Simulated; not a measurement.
# A rate constant, worked out

An elementary step of CH6SSi, singlet (CH₆SSi ([CH3][SiH2][SH]) → CH₄Si ([CH3][SiH]) + H₂S (still joined by a long Si–S bond); Si–S, Si–H broken or loosened, S–H formed or tightened). The start structure is the reactant molecule, and the electronic barrier above it is 2.977 eV by CCSD(T) at an estimated basis limit (MP2 extrapolated from triple and quadruple zeta, plus CCSD(T) − MP2 in triple zeta). Basis: def2-TZVPP and def2-QZVPP; cores frozen in the correlated methods. Extrapolation: Hartree–Fock as exp(−7.88 √X), correlation as X^−2.97. Harmonic wavenumbers at PBE0-D4/def2-TZVP, in cm⁻¹:

Start: 146, 167, 183, 492, 502, 647, 650, 708, 810, 878, 898, 969, 1278, 1447, 1451, 2212, 2213, 2712, 3054, 3140, 3145.

Saddle: 377i, 117, 167, 215, 322, 501, 599, 655, 664, 777, 934, 1106, 1260, 1438, 1448, 1567, 2099, 2723, 3036, 3115, 3145.

Problem. Work out the transition-state-theory rate constant at 900 K from these numbers alone (harmonic vibrations; rotation, path degeneracy and anharmonicity left out), and the Wigner tunnelling factor. Use 1 cm⁻¹ = 1.2398 × 10⁻⁴ eV and k_B = 8.617 × 10⁻⁵ eV/K.

Solution. Zero-point energies, half the sums: start 27702/2 cm⁻¹ = 1.7173 eV; saddle, real modes only, 25888/2 cm⁻¹ = 1.6049 eV.
Barrier with zero-point energy: 2.977 + 1.6049 − 1.7173 = 2.8646 eV.
k_BT = 0.07756 eV, so the barrier is 36.94 k_BT.
Vibrational partition functions from the zero-point level, ln q = −Σ ln(1 − exp(−hν/k_BT)): start 8.412, saddle 8.592.
k = (k_BT/h) exp(ln q‡ − ln q) exp(−E0/k_BT), with log₁₀(k_BT/h in s⁻¹) = 13.27: log₁₀ k = 13.27 + (0.180 − 36.94)/2.3026 = -2.69, so k ≈ 2 × 10^(-3) s⁻¹.
Wigner factor: 1 + (hν‡/k_BT)²/24 = 1 + (0.60)²/24 = 1.02. A change of 1 kcal/mol (0.043 eV) in the barrier would change k by a factor of 1.7 at this temperature.

No T1 diagnostic of these runs exceeds 0.016. The restricted Hartree–Fock reference is unstable towards an unrestricted one at one or more of these structures.

Losses and insertions of silylenes and their heavier kin drive the gas-phase chemistry of silicon and germanium vapour deposition.

Labels in which every atom is bracketed show which atoms are joined, not bond orders.

For scale, one of the runs: CCSD(T)/def2-TZVPP, 199 basis functions, launched by `dft run in.yaml --threads 2 --pin off --events-out ev --progress --plain --max-ram 4352MiB`. The run took 48 s on 2 CPU threads (shared host), with 2.2 GiB of host memory at its peak.
